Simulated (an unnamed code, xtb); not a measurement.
Ligand exchange: C4H9F + MgH(SH) → C4H10S + MgHF

Species: C4H9F `CC(C)CF`, singlet; MgH(SH), singlet; C4H10S (isobutyl mercaptan) `CC(C)CS`, singlet; MgHF `[F][MgH]`, singlet. The partners trade F for SH: C–F and Mg–SH bonds give way to C–SH and Mg–F.

Shapes, held fixed at every level: PBE0-D4/def2-TZVP. Flexible molecules stand in one conformer, not always the lowest. Programs: unnamed code, xtb 6.7.1. Electronic energies: no zero-point or thermal term.

```tsv
level	kind	ΔE (kJ/mol)	less CCSD(T)/def2-TZVPP	core time (sum over the molecules)
GFN2-xTB	semi-empirical	-150.7	-79.4	–
HF/def2-TZVPP	Hartree–Fock	-47.8	+23.5	–
r2SCAN-D4/def2-TZVPP	meta-GGA	-67.0	+4.3	33 s
PBE0-D4/def2-TZVPP	global hybrid	-67.2	+4.1	24 s
wB97M-V/def2-TZVPP	range-separated hybrid	-69.8	+1.5	77 s
B2PLYP/def2-TZVPP	double hybrid	-71.7	-0.4	53 s
MP2/def2-TZVPP	perturbation theory	-85.0	-13.7	–
CCSD(T)/def2-TZVPP	coupled cluster or CI	-71.3	0.0	22 min
```

The highest level, CCSD(T)/def2-TZVPP, gives ΔE = -71.3 kJ/mol; the levels span -150.7 to -47.8. GFN2-xTB strays far from the other rows. The column of differences is taken from that level and isn't an error. No measured value is set beside it here. Correlated rows may include outer-core shells of Mg, which these sets cover unevenly. Core time is wall time times threads, on shared x86 and Arm servers, and rough.

Run times: 44 timed runs behind this, on 1 to 4 threads of various AMD EPYC, Arm Neoverse and Intel Xeon processors (where recorded). Some hosts were shared, so the times are rough. The unnamed code was a development build.
